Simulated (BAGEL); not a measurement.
**UHF/6-31G(d) (density fitting with qzvpp-jkfit, spherical functions) run of C4H4O− (SMILES [O-][C]1C=CC1)**

Aim: the vertical ionisation energy of C4H4O− at UHF/6-31G* (density fitting with qzvpp-jkfit, spherical functions), from 2 runs. 

The calculation is run with BAGEL 1.2.2.

3 further runs of the same task are left out: 2 that didn't finish, 1 set aside as unsound or not needed. Runs told in other sessions of the task aren't counted.

## Step 1: The molecule

The species is C4H4O− (9 atoms), meant as a doublet with charge -1. As SMILES, `[O-][C]1C=CC1`. The shape is that of a GFN2-xTB optimisation.

Bond lengths: O1–C2 1.258 Å, C2–C3 1.403 Å, C3–C4 1.402 Å, C2–C5 1.561 Å, C4–C5 1.510 Å, C3–H6 1.085 Å, C4–H7 1.077 Å, C5–H8 1.098 Å, C5–H9 1.098 Å. Some angles: O1–C2–C3 138.6°, O1–C2–C5 131.6°, C3–C2–C5 89.8°, C2–C3–C4 94.3°, C3–C4–C5 91.9°, C2–C5–C4 84.1°, C2–C3–H6 133.4°, C4–C3–H6 132.4°, C3–C4–H7 135.7°, C5–C4–H7 132.0°.

## Step 2: The energy at UHF/6-31G(d) (density fitting with qzvpp-jkfit, spherical functions)

Contents of input.json:

```json
{ "bagel" : [

{
  "title" : "molecule",
  "basis" : "6-31gs.json",
  "df_basis" : "qzvpp-jkfit",
  "angstrom" : "true",
  "geometry" : [
    { "atom" : "O", "xyz" : [    1.346460,   -1.258470,    1.349300 ] },
    { "atom" : "C", "xyz" : [    0.701210,   -0.499250,    0.580690 ] },
    { "atom" : "C", "xyz" : [    0.935990,    0.616050,   -0.238060 ] },
    { "atom" : "C", "xyz" : [   -0.401030,    0.728860,   -0.645970 ] },
    { "atom" : "C", "xyz" : [   -0.804770,   -0.475160,    0.170570 ] },
    { "atom" : "H", "xyz" : [    1.822040,    1.199450,   -0.466380 ] },
    { "atom" : "H", "xyz" : [   -0.943000,    1.337270,   -1.350910 ] },
    { "atom" : "H", "xyz" : [   -1.145670,   -1.355030,   -0.390690 ] },
    { "atom" : "H", "xyz" : [   -1.511220,   -0.293720,    0.991460 ] }
  ]
},
{ "title" : "uhf", "charge" : -1, "nopen" : 1 },
{ "title" : "print", "file" : "orbitals.molden", "orbitals" : "true" }

]}
```

The basis set 6-31G* is read from a file made from the Basis Set Exchange's data (not shown).

Command:

```sh
$ BAGEL_NUM_THREADS=1 BAGEL input.json > input.out
```

The program printed:

```text
* using 1 threads per process

  ===============================================================
  ===============================================================

  *** Geometry ***

  { "atom" : "O", "xyz" : [      2.544441,     -2.378164,      2.549807 ] },
  { "atom" : "C", "xyz" : [      1.325095,     -0.943446,      1.097345 ] },
  { "atom" : "C", "xyz" : [      1.768765,      1.164166,     -0.449868 ] },
  { "atom" : "C", "xyz" : [     -0.757837,      1.377346,     -1.220706 ] },
  { "atom" : "C", "xyz" : [     -1.520795,     -0.897922,      0.322331 ] },
  { "atom" : "H", "xyz" : [      3.443157,      2.266632,     -0.881330 ] },
  { "atom" : "H", "xyz" : [     -1.782012,      2.527074,     -2.552850 ] },
  { "atom" : "H", "xyz" : [     -2.165003,     -2.560636,     -0.738297 ] },
  { "atom" : "H", "xyz" : [     -2.855792,     -0.555050,      1.873588 ] },

  Number of auxiliary basis functions:      449

  Since a DF basis is specified, we compute 2- and 3-index integrals:
    o Being stored without compression. Storage requirement is 0.022 GB

  Number of basis functions:       78
  Number of electrons      :       36

    * METHOD: MOLECULE                             0.21

  *** Open-shell HF ***

  === Nuclear Repulsion ===
   151.5264961026

      * DIIS with orbital gradients will be used.

  === UHF iteration (6-31gs.json) ===
      0       -228.29108018          0.04153916           0.11
      1       -228.46687855          0.02490258           0.11
      2       -228.51096351          0.01680157           0.11
      3       -228.54585322          0.00195637           0.11
      4       -228.54700694          0.00071318           0.11
      5       -228.54763183          0.00032166           0.11
      6       -228.54795890          0.00016938           0.11
      7       -228.54806012          0.00009871           0.11
      8       -228.54806913          0.00005715           0.11
      9       -228.54807953          0.00003389           0.11
     10       -228.54808402          0.00002158           0.11
     11       -228.54808637          0.00001218           0.11
     12       -228.54808828          0.00000662           0.11
     13       -228.54808895          0.00000306           0.11
     14       -228.54808908          0.00000166           0.11
     15       -228.54808910          0.00000088           0.11
     16       -228.54808910          0.00000047           0.11
     17       -228.54808910          0.00000028           0.11
     18       -228.54808910          0.00000017           0.11
     19       -228.54808910          0.00000012           0.11
     20       -228.54808910          0.00000007           0.11
     21       -228.54808910          0.00000005           0.11
     22       -228.54808910          0.00000003           0.11
     23       -228.54808910          0.00000001           0.11
    * SCF iteration converged.

    * S^2 (UHF) is 0.8179

    * Permanent dipole moment:
           (    0.936886,    -0.634728,     0.780663) a.u.

    * METHOD: UHF                                  2.78

    * METHOD: PRINT                                0.01

  ===============================================================
```

It took 3.3 s on 1 thread of Arm Neoverse V2, shared host.

## Step 3: Singlet neutral C4H4O at the same level

Contents of input.json:

```json
{ "bagel": [

{
  "title": "molecule",
  "basis": "6-31gs.json",
  "df_basis": "qzvpp-jkfit",
  "angstrom": "true",
  "geometry": [
    { "atom": "O", "xyz": [    1.346460,   -1.258470,    1.349300 ] },
    { "atom": "C", "xyz": [    0.701210,   -0.499250,    0.580690 ] },
    { "atom": "C", "xyz": [    0.935990,    0.616050,   -0.238060 ] },
    { "atom": "C", "xyz": [   -0.401030,    0.728860,   -0.645970 ] },
    { "atom": "C", "xyz": [   -0.804770,   -0.475160,    0.170570 ] },
    { "atom": "H", "xyz": [    1.822040,    1.199450,   -0.466380 ] },
    { "atom": "H", "xyz": [   -0.943000,    1.337270,   -1.350910 ] },
    { "atom": "H", "xyz": [   -1.145670,   -1.355030,   -0.390690 ] },
    { "atom": "H", "xyz": [   -1.511220,   -0.293720,    0.991460 ] }
  ]
},
{
  "title": "hf"
},
{
  "title": "print",
  "file": "orbitals.molden",
  "orbitals": "true"
}

]}
```

The basis set 6-31G* is read from a file made from the Basis Set Exchange's data (not shown).

Command:

```sh
$ BAGEL_NUM_THREADS=1 BAGEL input.json > input.out
```

The program printed:

```text
* using 1 threads per process

  ===============================================================
  ===============================================================

  *** Geometry ***

  { "atom" : "O", "xyz" : [      2.544441,     -2.378164,      2.549807 ] },
  { "atom" : "C", "xyz" : [      1.325095,     -0.943446,      1.097345 ] },
  { "atom" : "C", "xyz" : [      1.768765,      1.164166,     -0.449868 ] },
  { "atom" : "C", "xyz" : [     -0.757837,      1.377346,     -1.220706 ] },
  { "atom" : "C", "xyz" : [     -1.520795,     -0.897922,      0.322331 ] },
  { "atom" : "H", "xyz" : [      3.443157,      2.266632,     -0.881330 ] },
  { "atom" : "H", "xyz" : [     -1.782012,      2.527074,     -2.552850 ] },
  { "atom" : "H", "xyz" : [     -2.165003,     -2.560636,     -0.738297 ] },
  { "atom" : "H", "xyz" : [     -2.855792,     -0.555050,      1.873588 ] },

  Number of auxiliary basis functions:      449

  Since a DF basis is specified, we compute 2- and 3-index integrals:
    o Being stored without compression. Storage requirement is 0.022 GB

  Number of basis functions:       78
  Number of electrons      :       36

    * METHOD: MOLECULE                             0.21

  *** RHF ***

  === Nuclear Repulsion ===
   151.5264961026

      * DIIS with orbital gradients will be used.

  === RHF iteration (6-31gs.json) ===
      0       -228.35898881          0.02060604           0.06
      1       -228.46539629          0.01674299           0.06
      2       -228.57772684          0.00277235           0.06
      3       -228.58178765          0.00090673           0.06
      4       -228.58229776          0.00024793           0.06
      5       -228.58239639          0.00012837           0.06
      6       -228.58241513          0.00008230           0.06
      7       -228.58242401          0.00001925           0.06
      8       -228.58242455          0.00000615           0.05
      9       -228.58242459          0.00000259           0.05
     10       -228.58242459          0.00000097           0.06
     11       -228.58242459          0.00000051           0.05
     12       -228.58242459          0.00000016           0.06
     13       -228.58242459          0.00000006           0.05
     14       -228.58242459          0.00000004           0.05
     15       -228.58242459          0.00000001           0.06
     16       -228.58242459          0.00000001           0.05
    * SCF iteration converged.

    * Permanent dipole moment:
           (    1.010594,    -1.051623,     1.115102) a.u.

    * METHOD: HF                                   1.08

    * METHOD: PRINT                                0.01

  ===============================================================
```

Run time: 1.5 s. Hardware: 1 thread of Arm Neoverse V2, shared host.

## Step 4: Summary of results

Level: UHF/6-31G* (density fitting with qzvpp-jkfit, spherical functions).

| quantity | value |
| --- | --- |
| doublet C4H4O−: total energy | -228.54809 Eh |
| doublet C4H4O−: ⟨S²⟩ | 0.818 |
| singlet neutral C4H4O: total energy | -228.58242 Eh |
| singlet neutral C4H4O: dipole moment | 4.67 D |
| singlet neutral C4H4O: HOMO energy | -10.29 eV |
| singlet neutral C4H4O: LUMO energy | 2.15 eV |
| singlet neutral C4H4O: HOMO–LUMO gap | 12.44 eV |
| vertical detachment energy (to the singlet neutral) | -0.934 eV |

What this shows: The species is unbound against losing an electron at this level, by 0.93 eV (−21.5 kcal/mol); missing correlation or diffuse functions can give that sign where the real anion is bound.
